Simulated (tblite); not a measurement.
Species: C₄H₉OS (doublet state).
SMILES with atom numbers: `[CH3:1][CH2:2][O:3][CH2:4][CH2:5][S:6]` (hydrogens: H7, H8, H9 on C1; H10, H11 on C2; H12, H13 on C4; H14, H15 on C5)

A start from a force field or distance geometry was refined with tblite, GFN2-xTB geometry optimisation, gas phase. Values at the start:

```json
{"coordinate": "C1–C2", "start": "1.513 Å"}
{"coordinate": "C1–H7", "start": "1.098 Å"}
{"coordinate": "C2–O3", "start": "1.438 Å"}
{"coordinate": "C2–H10", "start": "1.096 Å"}
{"coordinate": "O3–C4", "start": "1.440 Å"}
{"coordinate": "C4–C5", "start": "1.543 Å"}
{"coordinate": "C4–H12", "start": "1.084 Å"}
{"coordinate": "C5–S6", "start": "1.857 Å"}
{"coordinate": "C5–H14", "start": "1.102 Å"}
{"coordinate": "C1–C2–O3", "start": "107.6°"}
{"coordinate": "C2–O3–C4", "start": "111.9°"}
{"coordinate": "O3–C4–C5", "start": "113.0°"}
{"coordinate": "C4–C5–S6", "start": "111.4°"}
{"coordinate": "C1–C2–O3–C4", "start": "-169°"}
{"coordinate": "C2–O3–C4–C5", "start": "-71°"}
{"coordinate": "O3–C4–C5–S6", "start": "103°"}
```

How do these coordinates change at the GFN2-xTB level?

```
 coordinate  GFN2-xTB (Å or °)  change
      C5–S6              1.797  -0.060
      O3–C4              1.397  -0.043
      C2–O3              1.410  -0.028
     C4–H12              1.099  +0.015
     C5–H14              1.090  -0.012
      C1–H7              1.086  -0.012
     C2–H10              1.106  +0.010
      C1–C2              1.518  +0.005
      C4–C5              1.538  -0.005
   C2–O3–C4              114.9    +3.0
   C4–C5–S6              113.2    +1.8
   C1–C2–O3              109.0    +1.4
   O3–C4–C5              113.1    +0.1
O3–C4–C5–S6                 75     -28
C1–C2–O3–C4                178     -13
C2–O3–C4–C5                -80      -9
```

The energy falls by 21.7 kJ/mol over 88 L-BFGS steps, the largest force on an atom goes from 1.61 to 0.008 eV/Å, and the atoms move by 0.355 Å rms after alignment. The bond that changes most is C5–S6 (ends: carbon bonded to C, S and 2 H; sulfur bonded to C), which shortens by 0.060 Å. Bonds longer at the end by more than 0.005 Å: 5 of 14; shorter: 8. Among the dihedrals that turn most is O3–C4–C5–H14, from -138° to -166°. Rotational constants go from 5280, 1395, 1179 to 4668, 1660, 1317 MHz.

Hardware: one thread of an Arm Neoverse V2, shared host with 192 logical CPUs at a one-minute load of 28. Cost: 0.4 s wall.

Its GFN2-xTB frequencies are all real (lowest 72 cm⁻¹). 3 starts were optimised and ended at 0.00, 1.33 and 2.55 kcal/mol (GFN2-xTB); the lowest of these is shown.

One conformer stands for the species.

The numbers are calculated, not measured.
